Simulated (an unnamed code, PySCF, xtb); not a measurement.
Breaking the C1–H3 bond in CHN (SMILES C#N) (multiplicity 1 held, fragments rigid). Energies count from the point at 1.067 Å.
Geometry at that point (charge 0, multiplicity 1):
```xyz
3

C      0.0000     0.0000    -0.4969
N      0.0000     0.0000     0.6493
H      0.0000     0.0000    -1.5636
```

U- levels take the lowest unrestricted solution at each point, which mixes spins at long bonds. Left out are points that failed, MP2 points that dive below the minimum, coupled-cluster points behind a jump of the amplitudes or a sharp parting from full CI or MRCI, small-basis points behind a change of solution, and semi-empirical points at long bonds. Curves can end on different states.

Correlated levels freeze the cores. Rows in 6-31G* carry no dispersion term and start afresh at each structure (6-31G* with six Cartesian d functions). MP2/6-31G* freezes PySCF's default core.

Programs: unnamed code; PySCF for 6-31G* rows; xtb for the GFN methods.  The GFN methods have no spin term and hold the electronic entropy of 300 K.

Energies in eV.

```tsv
R (Å)	GFN2-xTB	U-r2SCAN/cc-pVTZ	U-B3LYP/cc-pVTZ	U-wB97X-V/cc-pVTZ	R-MP2/6-31G*	U-CCSD(T)/cc-pVTZ
0.853	1.24	1.37	1.35	1.40	1.47	1.37
0.960	0.22	0.27	0.27	…	0.30	0.27
1.067	0.00	0.00	0.00	0.00	0.00	0.00
1.173	0.19	0.18	0.19	0.18	0.19	0.18
1.280	0.56	0.61	0.61	0.61	0.63	0.61
1.440	1.26	1.44	1.45	1.47	1.51	1.44
1.600	1.99	2.32	2.35	2.40	2.43	2.32
1.867	3.09	3.67	3.72	3.87	3.83	3.71
2.133	3.97	4.59	4.73	…	4.96	4.76
2.454	4.73	5.15	5.33	5.56	5.94	5.45
2.880	5.34	5.47	5.65	…	6.69	5.68
3.414	left out	5.60	5.78	5.91	6.90	5.73
```

Problem. What belongs in the gaps?

Solution. 
- 2.133, U-wB97X-V/cc-pVTZ: 4.98
- 0.960, U-wB97X-V/cc-pVTZ: 0.29
- 2.880, U-wB97X-V/cc-pVTZ: 5.83

Doubts at one or more of the structures used: a spin-contaminated determinant (U-r2SCAN/cc-pVTZ, U-B3LYP/cc-pVTZ, U-wB97X-V/cc-pVTZ, U-CCSD(T)/cc-pVTZ); a restricted determinant that unrestricted orbitals would lower (R-MP2/6-31G*); T1 above 0.05 (U-CCSD(T)/cc-pVTZ); the program's own flag: large difference (U-CCSD(T)/cc-pVTZ).
